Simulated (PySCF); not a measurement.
# NaOH (NaHO): electronic excitations at several levels of theory

Aim: compute the electronic excitations of NaOH (NaHO) (`[OH][Na]`) at several levels, and see how far they spread and what each costs.

The runs use PySCF 2.14.0, with density-fitted response routines of our own; the level of theory stands in each step. All values are computed, except where a source is named. Atoms are numbered from 0 throughout.

## 1. The molecule as given

3 atoms, charge 0, multiplicity 1; geometry from: GFN2-xTB. The atoms were then displaced at random by about 0.03 Å, so the start is not that level's minimum.

Bonds of the start (Å): O0–Na1 1.73, O0–H2 1.05.

## 2. Relaxing the molecule at PBE0-D3(BJ)/def2-SVP

The job: settings as JSON, then the geometry in Å.

```
{"job": {"xc": "PBE0", "basis": "def2-SVP", "d3": "d3bj", "grid": 1, "shake": 0.03, "kind": "geom"}, "charge": 0, "multiplicity": 1}
O     -0.238790     0.076120     0.006790
Na     1.491820     0.031670    -0.030320
H     -1.246470    -0.210070    -0.021470
```

Launch:

```
> OMP_NUM_THREADS=1 python probes_run.py task.json out
```

One launch serves the whole session: the jobs run in the order shown.

The log of the run:

```text
step   0  E = -237.79546787  max force = 0.145180
step   1  E = -237.81357285  max force = 0.012643
step   2  E = -237.81397812  max force = 0.012456
step   3  E = -237.81409248  max force = 0.001249
step   4  E = -237.81409990  max force = 0.000593
step   5  E = -237.81411246  max force = 0.001770
step   6  E = -237.81412709  max force = 0.002616
step   7  E = -237.81413786  max force = 0.001776
step   8  E = -237.81414313  max force = 0.000353
optimisation converged
```

Wall time 1.9 s (1 thread of AMD EPYC 9R14, shared host).

Step by step:

| step | energy from step 0 (eV) | largest force component (eV/Å) |
| --- | --- | --- |
| 0 | 0.0000 | 7.4655 |
| 1 | -0.4927 | 0.6501 |
| 2 | -0.5037 | 0.6405 |
| 3 | -0.5068 | 0.0642 |
| 4 | -0.5070 | 0.0305 |
| 5 | -0.5073 | 0.0910 |
| 6 | -0.5077 | 0.1345 |
| 7 | -0.5080 | 0.0913 |
| 8 | -0.5082 | 0.0182 |

Distances of close pairs at the start and the end, largest changes first:

| bond | before (Å) | after (Å) | change (Å) |
| --- | --- | --- | --- |
| O0–Na1 | 1.732 | 1.909 | +0.178 |
| O0–H2 | 1.048 | 0.957 | -0.091 |

The final coordinates are the input of the step that follows.

| at the end point | value |
| --- | --- |
| point group (found at 0.08 Å tolerance) | Cs |
| rotational constants (GHz, main isotopes) | 41244.2, 13.086, 13.082 |
| dipole moment (D) | 5.71 |

## 3. Excited states and response: HF/def2-SVPD

The job: settings as JSON, then the geometry in Å.

```
{"job": {"kind": "uv", "xc": "HF", "basis": "def2-SVPD", "ip": true}, "charge": 0, "multiplicity": 1}
O     -0.318739    -0.004094    -0.017346
Na     1.589695     0.052214    -0.004910
H     -1.264396    -0.150400    -0.022744
```

With the program's defaults for keys left out, this is: TDDFT HF/def2-SVPD, vertical, gas phase, core orbitals frozen in the response.

The log of the run:

```text
final grid: 27896 points
cycle   1  E = -237.0905574274  dE = -2.392e-01  |g| = 6.956e-01  |ddm| = 1.288e+00
cycle   2  E = -237.1270951851  dE = -3.654e-02  |g| = 5.798e-01  |ddm| = 8.409e-01
cycle   3  E = -237.1912241488  dE = -6.413e-02  |g| = 1.724e-02  |ddm| = 3.278e-01
cycle   4  E = -237.1913486534  dE = -1.245e-04  |g| = 4.747e-03  |ddm| = 3.574e-02
cycle   5  E = -237.1913591304  dE = -1.048e-05  |g| = 8.975e-04  |ddm| = 9.811e-03
cycle   6  E = -237.1913596527  dE = -5.223e-07  |g| = 1.801e-04  |ddm| = 1.482e-03
cycle   7  E = -237.1913596797  dE = -2.691e-08  |g| = 4.667e-05  |ddm| = 4.235e-04
cycle   8  E = -237.1913596812  dE = -1.579e-09  |g| = 8.510e-06  |ddm| = 1.176e-04
cycle   9  E = -237.1913596813  dE = -7.083e-11  |g| = 1.152e-06  |ddm| = 2.200e-05
converged SCF energy = -237.1913596813

Static polarisability (au): isotropic 14.319, principal 14.155 14.272 14.531

Singlet excitations
state   eV       nm        f      main configurations
  1   5.1408    241.2   0.02821   H->L 0.77, H->L+3 0.16
  2   5.1473    240.9   0.02854   H-1->L 0.77, H-1->L+3 0.16
  3   6.5441    189.5   0.00076   H->L+1 0.66, H-1->L+2 0.16
  4   6.5546    189.2   0.00101   H-1->L+1 0.42, H->L+2 0.41
  5   6.5559    189.1   0.00057   H-1->L+2 0.68, H->L+1 0.16
  6   6.6578    186.2   0.05069   H->L+3 0.53, H->L+8 0.20, H->L 0.14
  7   6.6589    186.2   0.05065   H-1->L+3 0.53, H-1->L+8 0.20, H-1->L 0.14
  8   6.9201    179.2   0.02061   H-1->L+1 0.47, H->L+2 0.46
  9   8.3961    147.7   0.00086   H->L+8 0.49, H->L+7 0.24, H->L+3 0.09
 10   8.4001    147.6   0.00101   H-1->L+8 0.49, H-1->L+7 0.23, H-1->L+3 0.09

Triplet excitations (Tamm-Dancoff, eV): 4.9654 4.9678 6.1730 6.3793
Vertical ionisation energy (delta-SCF) = 6.2619 eV
```

It took 0.22 s on 1 thread of AMD EPYC 9R14, shared host.

The orbitals next to the gap, with their largest atomic shares:

| orbital | eV | atoms |
| --- | --- | --- |
| HOMO−3 | -30.20 | O0 68 %, H2 24 %, Na1 7 % |
| HOMO−2 | -13.59 | O0 77 %, H2 20 % |
| HOMO−1 | -9.26 | O0 88 %, H2 8 %, Na1 4 % |
| HOMO | -9.26 | O0 88 %, H2 8 %, Na1 4 % |
| LUMO | -0.09 | Na1 99 % |
| LUMO+1 | 1.02 | Na1 99 % |
| LUMO+2 | 1.02 | Na1 99 % |

With each of the 10 states as a Gaussian band of 0.4 eV half-width at 1/e, the curve within the window shown has maxima at 242 nm (ε 2,300), 186 nm (ε 4,800), 148 nm (ε 76) L/(mol cm). Beyond the last state computed it falls off for lack of states. The curve at chosen wavelengths:

```tsv
nm	ε (L/mol/cm)
143	43
148	76
153	48
159	16
164	75
169	447
174	1548
179	3317
185	4737
190	4209
195	2685
200	1283
205	488
211	181
216	253
221	555
226	1051
231	1629
237	2163
242	2296
247	2117
252	1724
257	1258
263	759
268	454
273	253
```

Further results of this job:

| property | computed |
| --- | --- |
| dipole moment (D) | 6.83 |
| polarisability (Å³) | 2.12 |
| HOMO–LUMO gap (eV) | 9.16 |
| −ε(HOMO) (eV) | 9.26 |

## 4. Excited states and response: LDA/def2-SVPD

The job: settings as JSON, then the geometry in Å.

```
{"job": {"kind": "uv", "xc": "LDA", "basis": "def2-SVPD", "ip": true}, "charge": 0, "multiplicity": 1}
O     -0.318739    -0.004094    -0.017346
Na     1.589695     0.052214    -0.004910
H     -1.264396    -0.150400    -0.022744
```

Level: TDDFT LDA/def2-SVPD, vertical, gas phase, core orbitals frozen in the response.

The log of the run:

```text
coarse grid: 3336 points
cycle   1  E = -236.3679166180  dE =  1.199e-01  |g| = 1.038e+00  |ddm| = 1.397e+00
cycle   2  E = -231.0717002722  dE =  5.296e+00  |g| = 3.011e+00  |ddm| = 3.397e+00
cycle   3  E = -236.5409308621  dE = -5.469e+00  |g| = 4.519e-01  |ddm| = 3.293e+00
cycle   4  E = -236.5960479383  dE = -5.512e-02  |g| = 1.209e-01  |ddm| = 5.043e-01
cycle   5  E = -236.5991894700  dE = -3.142e-03  |g| = 3.250e-02  |ddm| = 1.182e-01
cycle   6  E = -236.5994224902  dE = -2.330e-04  |g| = 4.412e-03  |ddm| = 2.691e-02
cycle   7  E = -236.5994262888  dE = -3.799e-06  |g| = 9.344e-04  |ddm| = 3.553e-03
final grid: 27896 points
cycle   8  E = -236.6336842613  dE = -1.687e-05  |g| = 2.226e-03  |ddm| = 1.500e-02
cycle   9  E = -236.6336831799  dE =  1.081e-06  |g| = 3.328e-03  |ddm| = 3.754e-03
cycle  10  E = -236.6336848397  dE = -1.660e-06  |g| = 1.577e-03  |ddm| = 2.728e-03
cycle  11  E = -236.6336853723  dE = -5.326e-07  |g| = 7.491e-05  |ddm| = 9.279e-04
cycle  12  E = -236.6336853736  dE = -1.299e-09  |g| = 4.897e-06  |ddm| = 7.759e-05
cycle  13  E = -236.6336853736  dE = -4.661e-12  |g| = 8.903e-07  |ddm| = 5.533e-06
converged SCF energy = -236.6336853736

Static polarisability (au): isotropic 23.716, principal 22.060 23.733 25.354

Singlet excitations
state   eV       nm        f      main configurations
  1   2.3631    524.7   0.01213   H->L 1.00
  2   2.3696    523.2   0.01331   H-1->L 1.00
  3   4.1181    301.1   0.00039   H->L+1 0.51, H-1->L+2 0.49
  4   4.1181    301.1   0.00039   H->L+2 0.52, H-1->L+1 0.48
  5   4.1731    297.1   0.00001   H-1->L+1 0.52, H->L+2 0.48
  6   4.3495    285.1   0.02814   H-1->L+2 0.48, H->L+1 0.47
  7   4.3675    283.9   0.04796   H->L+3 1.00
  8   4.3710    283.7   0.04431   H-1->L+3 0.97
  9   5.5438    223.6   0.01838   H->L+4 1.00
 10   5.5472    223.5   0.01836   H-1->L+4 1.00

Triplet excitations (Tamm-Dancoff, eV): 2.3355 2.3367 4.0428 4.1135
Vertical ionisation energy (delta-SCF) = 8.7501 eV
Vertical electron affinity (delta-SCF) = 0.3652 eV
```

Wall time 1.2 s (1 thread of AMD EPYC 9R14, shared host).

This run: HOMO -3.99 eV, LUMO -1.61 eV; lowest singlet 2.36 eV.

## 5. Excited states and response: PBE/def2-SVPD

The job: settings as JSON, then the geometry in Å.

```
{"job": {"kind": "uv", "xc": "PBE", "basis": "def2-SVPD", "ip": true}, "charge": 0, "multiplicity": 1}
O     -0.318739    -0.004094    -0.017346
Na     1.589695     0.052214    -0.004910
H     -1.264396    -0.150400    -0.022744
```

Method: TDDFT PBE/def2-SVPD, vertical, gas phase, core orbitals frozen in the response.

The log of the run:

```text
coarse grid: 3336 points
cycle   1  E = -237.5533432769  dE =  1.327e-01  |g| = 1.047e+00  |ddm| = 1.384e+00
cycle   2  E = -232.2387400517  dE =  5.315e+00  |g| = 3.006e+00  |ddm| = 3.563e+00
cycle   3  E = -237.7303909332  dE = -5.492e+00  |g| = 4.631e-01  |ddm| = 3.475e+00
cycle   4  E = -237.7872808079  dE = -5.689e-02  |g| = 1.224e-01  |ddm| = 4.934e-01
cycle   5  E = -237.7906303002  dE = -3.349e-03  |g| = 2.961e-02  |ddm| = 1.138e-01
cycle   6  E = -237.7908364142  dE = -2.061e-04  |g| = 3.043e-03  |ddm| = 2.446e-02
cycle   7  E = -237.7908383680  dE = -1.954e-06  |g| = 5.267e-04  |ddm| = 2.745e-03
final grid: 27896 points
cycle   8  E = -237.8237035163  dE = -9.223e-06  |g| = 7.185e-03  |ddm| = 1.927e-02
cycle   9  E = -237.8236271702  dE =  7.635e-05  |g| = 2.047e-02  |ddm| = 1.613e-02
cycle  10  E = -237.8237145120  dE = -8.734e-05  |g| = 6.682e-04  |ddm| = 1.195e-02
cycle  11  E = -237.8237146196  dE = -1.076e-07  |g| = 4.590e-05  |ddm| = 6.141e-04
cycle  12  E = -237.8237146201  dE = -5.156e-10  |g| = 3.014e-06  |ddm| = 1.124e-04
converged SCF energy = -237.8237146201

Static polarisability (au): isotropic 24.584, principal 22.487 24.664 26.602

Singlet excitations
state   eV       nm        f      main configurations
  1   2.0530    603.9   0.00976   H->L 1.00
  2   2.0602    601.8   0.01102   H-1->L 1.00
  3   3.8774    319.8   0.00031   H->L+1 0.51, H-1->L+2 0.49
  4   3.8775    319.8   0.00030   H->L+2 0.52, H-1->L+1 0.48
  5   3.9170    316.5   0.00008   H-1->L+1 0.52, H->L+2 0.48
  6   4.1415    299.4   0.02632   H-1->L+2 0.49, H->L+1 0.48
  7   4.1865    296.2   0.04569   H->L+3 1.00
  8   4.1888    296.0   0.04509   H-1->L+3 1.00
  9   5.2619    235.6   0.01973   H->L+4 1.00
 10   5.2651    235.5   0.01961   H-1->L+4 1.00

Triplet excitations (Tamm-Dancoff, eV): 1.9808 1.9842 3.7091 3.7990
Vertical ionisation energy (delta-SCF) = 8.3366 eV
Vertical electron affinity (delta-SCF) = 0.3915 eV
```

Run time: 1.7 s. Hardware: 1 thread of AMD EPYC 9R14, shared host.

Key values: HOMO -3.80 eV, LUMO -1.75 eV; lowest singlet 2.05 eV.

## 6. TDDFT and polarisability: B3LYP/def2-SVPD

The job: settings as JSON, then the geometry in Å.

```
{"job": {"kind": "uv", "xc": "B3LYP", "basis": "def2-SVPD", "ip": true}, "charge": 0, "multiplicity": 1}
O     -0.318739    -0.004094    -0.017346
Na     1.589695     0.052214    -0.004910
H     -1.264396    -0.150400    -0.022744
```

Method: TDDFT B3LYP/def2-SVPD, vertical, gas phase, core orbitals frozen in the response.

The log of the run:

```text
coarse grid: 3336 points
cycle   1  E = -237.8023247466  dE =  5.535e-02  |g| = 9.805e-01  |ddm| = 1.350e+00
cycle   2  E = -233.4002945405  dE =  4.402e+00  |g| = 2.862e+00  |ddm| = 3.295e+00
cycle   3  E = -237.9636458681  dE = -4.563e+00  |g| = 3.963e-01  |ddm| = 3.145e+00
cycle   4  E = -238.0069106249  dE = -4.326e-02  |g| = 7.552e-02  |ddm| = 3.918e-01
cycle   5  E = -238.0081031070  dE = -1.192e-03  |g| = 2.130e-02  |ddm| = 8.982e-02
cycle   6  E = -238.0081916963  dE = -8.859e-05  |g| = 4.614e-03  |ddm| = 1.802e-02
cycle   7  E = -238.0081959751  dE = -4.279e-06  |g| = 6.740e-04  |ddm| = 3.230e-03
final grid: 27896 points
cycle   8  E = -238.0354074439  dE = -1.246e-05  |g| = 9.931e-04  |ddm| = 1.273e-02
cycle   9  E = -238.0354076272  dE = -1.832e-07  |g| = 5.945e-04  |ddm| = 1.495e-03
cycle  10  E = -238.0354076673  dE = -4.013e-08  |g| = 4.459e-04  |ddm| = 5.772e-04
cycle  11  E = -238.0354077059  dE = -3.859e-08  |g| = 4.677e-05  |ddm| = 2.813e-04
cycle  12  E = -238.0354077064  dE = -5.248e-10  |g| = 3.477e-06  |ddm| = 4.364e-05
converged SCF energy = -238.0354077064

Static polarisability (au): isotropic 20.835, principal 19.716 20.795 21.993

Singlet excitations
state   eV       nm        f      main configurations
  1   2.6712    464.2   0.01181   H->L 0.99
  2   2.6779    463.0   0.01279   H-1->L 0.99
  3   4.4892    276.2   0.00031   H->L+1 0.50, H-1->L+2 0.49
  4   4.4892    276.2   0.00030   H->L+2 0.51, H-1->L+1 0.48
  5   4.5349    273.4   0.00000   H-1->L+1 0.51, H->L+2 0.48
  6   4.7604    260.4   0.05109   H->L+3 0.97
  7   4.7608    260.4   0.05112   H-1->L+3 0.92
  8   4.7883    258.9   0.02307   H->L+1 0.47, H-1->L+2 0.46
  9   5.9398    208.7   0.01472   H->L+4 0.98
 10   5.9429    208.6   0.01469   H-1->L+4 0.98

Triplet excitations (Tamm-Dancoff, eV): 2.6310 2.6330 4.4366 4.4605
Vertical ionisation energy (delta-SCF) = 8.2466 eV
Vertical electron affinity (delta-SCF) = 0.3747 eV
```

Wall time 1.6 s (1 thread of AMD EPYC 9R14, shared host).

Key values: HOMO -5.08 eV, LUMO -1.52 eV; lowest singlet 2.67 eV.

## 7. TDDFT and polarisability: PBE0/def2-SVPD

The job: settings as JSON, then the geometry in Å.

```
{"job": {"kind": "uv", "xc": "PBE0", "basis": "def2-SVPD", "ip": true}, "charge": 0, "multiplicity": 1}
O     -0.318739    -0.004094    -0.017346
Na     1.589695     0.052214    -0.004910
H     -1.264396    -0.150400    -0.022744
```

Level: TDDFT PBE0/def2-SVPD, vertical, gas phase, core orbitals frozen in the response.

The log of the run:

```text
coarse grid: 3336 points
cycle   1  E = -237.6231931358  dE =  1.988e-02  |g| = 9.338e-01  |ddm| = 1.336e+00
cycle   2  E = -233.7464777213  dE =  3.877e+00  |g| = 2.826e+00  |ddm| = 2.958e+00
cycle   3  E = -237.7792014542  dE = -4.033e+00  |g| = 3.224e-01  |ddm| = 2.785e+00
cycle   4  E = -237.8091232811  dE = -2.992e-02  |g| = 6.247e-02  |ddm| = 3.356e-01
cycle   5  E = -237.8098804323  dE = -7.572e-04  |g| = 2.002e-02  |ddm| = 7.295e-02
cycle   6  E = -237.8099543288  dE = -7.390e-05  |g| = 4.610e-03  |ddm| = 1.373e-02
cycle   7  E = -237.8099585456  dE = -4.217e-06  |g| = 5.602e-04  |ddm| = 2.986e-03
final grid: 27896 points
cycle   8  E = -237.8350725582  dE = -8.050e-06  |g| = 4.604e-03  |ddm| = 1.316e-02
cycle   9  E = -237.8350618727  dE =  1.069e-05  |g| = 8.669e-03  |ddm| = 7.681e-03
cycle  10  E = -237.8350767861  dE = -1.491e-05  |g| = 2.514e-04  |ddm| = 4.991e-03
cycle  11  E = -237.8350767994  dE = -1.336e-08  |g| = 3.695e-05  |ddm| = 2.325e-04
cycle  12  E = -237.8350767999  dE = -4.110e-10  |g| = 2.130e-06  |ddm| = 4.698e-05
converged SCF energy = -237.8350767999

Static polarisability (au): isotropic 19.757, principal 18.840 19.807 20.626

Singlet excitations
state   eV       nm        f      main configurations
  1   2.9894    414.7   0.01362   H->L 0.99
  2   2.9951    414.0   0.01445   H-1->L 0.99
  3   4.7095    263.3   0.00032   H->L+1 0.34, H-1->L+2 0.28, H->L+2 0.18
  4   4.7095    263.3   0.00032   H->L+2 0.31, H-1->L+1 0.31, H->L+1 0.20
  5   4.7396    261.6   0.00000   H-1->L+2 0.54, H->L+1 0.45
  6   4.9588    250.0   0.04926   H-1->L+3 0.80, H-1->L+1 0.08, H->L+2 0.08
  7   4.9595    250.0   0.05085   H->L+3 0.96
  8   4.9755    249.2   0.02348   H-1->L+1 0.41, H->L+2 0.41, H-1->L+3 0.16
  9   6.2652    197.9   0.01335   H->L+4 0.97
 10   6.2680    197.8   0.01341   H-1->L+4 0.97

Triplet excitations (Tamm-Dancoff, eV): 2.9081 2.9089 4.5233 4.6260
Vertical ionisation energy (delta-SCF) = 8.0397 eV
```

Run time: 1 s. Hardware: 1 thread of AMD EPYC 9R14, shared host.

In short: HOMO -5.27 eV, LUMO -1.18 eV; lowest singlet 2.99 eV.

## 8. TDDFT and polarisability: BHandHLYP/def2-SVPD

The job: settings as JSON, then the geometry in Å.

```
{"job": {"kind": "uv", "xc": "BHandHLYP", "basis": "def2-SVPD", "ip": true}, "charge": 0, "multiplicity": 1}
O     -0.318739    -0.004094    -0.017346
Na     1.589695     0.052214    -0.004910
H     -1.264396    -0.150400    -0.022744
```

Method: TDDFT BHandHLYP/def2-SVPD, vertical, gas phase, core orbitals frozen in the response.

The log of the run:

```text
coarse grid: 3336 points
cycle   1  E = -237.7963626231  dE = -6.621e-02  |g| = 8.589e-01  |ddm| = 1.312e+00
cycle   2  E = -237.2614517093  dE =  5.349e-01  |g| = 1.721e+00  |ddm| = 1.565e+00
cycle   3  E = -237.9509218109  dE = -6.895e-01  |g| = 8.043e-02  |ddm| = 1.084e+00
cycle   4  E = -237.9528816237  dE = -1.960e-03  |g| = 1.372e-02  |ddm| = 1.064e-01
cycle   5  E = -237.9529435280  dE = -6.190e-05  |g| = 3.785e-03  |ddm| = 2.348e-02
cycle   6  E = -237.9529530802  dE = -9.552e-06  |g| = 6.542e-04  |ddm| = 1.141e-02
final grid: 27896 points
cycle   7  E = -237.9702270038  dE = -5.873e-06  |g| = 8.109e-04  |ddm| = 7.717e-03
cycle   8  E = -237.9702273358  dE = -3.321e-07  |g| = 4.532e-04  |ddm| = 1.441e-03
cycle   9  E = -237.9702273744  dE = -3.859e-08  |g| = 3.378e-04  |ddm| = 6.223e-04
cycle  10  E = -237.9702274046  dE = -3.012e-08  |g| = 5.653e-05  |ddm| = 3.444e-04
cycle  11  E = -237.9702274061  dE = -1.523e-09  |g| = 6.369e-06  |ddm| = 1.248e-04
cycle  12  E = -237.9702274062  dE = -8.851e-11  |g| = 1.108e-06  |ddm| = 4.504e-05
converged SCF energy = -237.9702274062

Static polarisability (au): isotropic 17.254, principal 16.757 17.163 17.844

Singlet excitations
state   eV       nm        f      main configurations
  1   3.6457    340.1   0.01610   H->L 0.95
  2   3.6507    339.6   0.01681   H-1->L 0.95
  3   5.3959    229.8   0.00060   H->L+1 0.40, H-1->L+2 0.34, H-1->L+1 0.14
  4   5.4115    229.1   0.00073   H-1->L+1 0.41, H->L+2 0.33, H->L+1 0.12
  5   5.4445    227.7   0.00005   H-1->L+2 0.51, H->L+1 0.43
  6   5.6011    221.4   0.05412   H-1->L+3 0.80
  7   5.6041    221.2   0.05499   H->L+3 0.82
  8   5.7063    217.3   0.02053   H->L+2 0.54, H-1->L+1 0.41
  9   7.0553    175.7   0.00940   H-1->L+4 0.78, H->L+4 0.11
 10   7.0727    175.3   0.00922   H->L+4 0.78, H-1->L+4 0.11

Triplet excitations (Tamm-Dancoff, eV): 3.5856 3.5869 5.2896 5.3557
Vertical ionisation energy (delta-SCF) = 7.7623 eV
```

Run time: 1.1 s. Hardware: 1 thread of AMD EPYC 9R14, shared host.

In short: HOMO -6.79 eV, LUMO -0.97 eV; lowest singlet 3.65 eV.

## 9. Ultraviolet spectrum: CAM-B3LYP/def2-SVPD

The job: settings as JSON, then the geometry in Å.

```
{"job": {"kind": "uv", "xc": "CAM-B3LYP", "basis": "def2-SVPD", "ip": true}, "charge": 0, "multiplicity": 1}
O     -0.318739    -0.004094    -0.017346
Na     1.589695     0.052214    -0.004910
H     -1.264396    -0.150400    -0.022744
```

Method: TDDFT CAM-B3LYP/def2-SVPD, vertical, gas phase, core orbitals frozen in the response.

The log of the run:

```text
coarse grid: 3336 points
cycle   1  E = -237.7789660943  dE = -4.008e-02  |g| = 9.268e-01  |ddm| = 1.336e+00
cycle   2  E = -235.6907898210  dE =  2.088e+00  |g| = 2.519e+00  |ddm| = 2.469e+00
cycle   3  E = -237.9446348387  dE = -2.254e+00  |g| = 2.298e-01  |ddm| = 2.211e+00
cycle   4  E = -237.9606826806  dE = -1.605e-02  |g| = 3.511e-02  |ddm| = 2.502e-01
cycle   5  E = -237.9610341686  dE = -3.515e-04  |g| = 1.406e-02  |ddm| = 5.521e-02
cycle   6  E = -237.9610802782  dE = -4.611e-05  |g| = 4.755e-03  |ddm| = 1.963e-02
cycle   7  E = -237.9610865469  dE = -6.269e-06  |g| = 7.709e-04  |ddm| = 7.246e-03
final grid: 27896 points
cycle   8  E = -237.9886232828  dE = -1.010e-05  |g| = 9.460e-04  |ddm| = 9.413e-03
cycle   9  E = -237.9886236458  dE = -3.631e-07  |g| = 2.695e-04  |ddm| = 1.315e-03
cycle  10  E = -237.9886236771  dE = -3.125e-08  |g| = 1.155e-04  |ddm| = 4.617e-04
cycle  11  E = -237.9886236813  dE = -4.253e-09  |g| = 1.052e-04  |ddm| = 2.117e-04
cycle  12  E = -237.9886236838  dE = -2.479e-09  |g| = 9.182e-06  |ddm| = 8.753e-05
cycle  13  E = -237.9886236840  dE = -2.130e-10  |g| = 2.143e-06  |ddm| = 7.211e-05
converged SCF energy = -237.9886236840

Static polarisability (au): isotropic 19.294, principal 18.560 19.264 20.057

Singlet excitations
state   eV       nm        f      main configurations
  1   3.2525    381.2   0.01661   H->L 0.94
  2   3.2590    380.4   0.01737   H-1->L 0.94
  3   5.0569    245.2   0.00059   H->L+1 0.57, H-1->L+2 0.36
  4   5.0595    245.1   0.00055   H-1->L+1 0.47, H->L+2 0.46
  5   5.0781    244.2   0.00003   H-1->L+2 0.57, H->L+1 0.36
  6   5.2253    237.3   0.05584   H->L+3 0.76
  7   5.2256    237.3   0.05561   H-1->L+3 0.76
  8   5.3849    230.2   0.02574   H->L+2 0.48, H-1->L+1 0.48
  9   6.7058    184.9   0.00910   H->L+4 0.89
 10   6.7082    184.8   0.00918   H-1->L+4 0.89

Triplet excitations (Tamm-Dancoff, eV): 3.1889 3.1913 4.9731 5.0119
Vertical ionisation energy (delta-SCF) = 8.2420 eV
Vertical electron affinity (delta-SCF) = 0.3342 eV
```

It took 1.9 s on 1 thread of AMD EPYC 9R14, shared host; peak memory 0.26 GiB.

In short: HOMO -6.84 eV, LUMO -0.85 eV; lowest singlet 3.25 eV.

(Continued in part 2 of 2.)
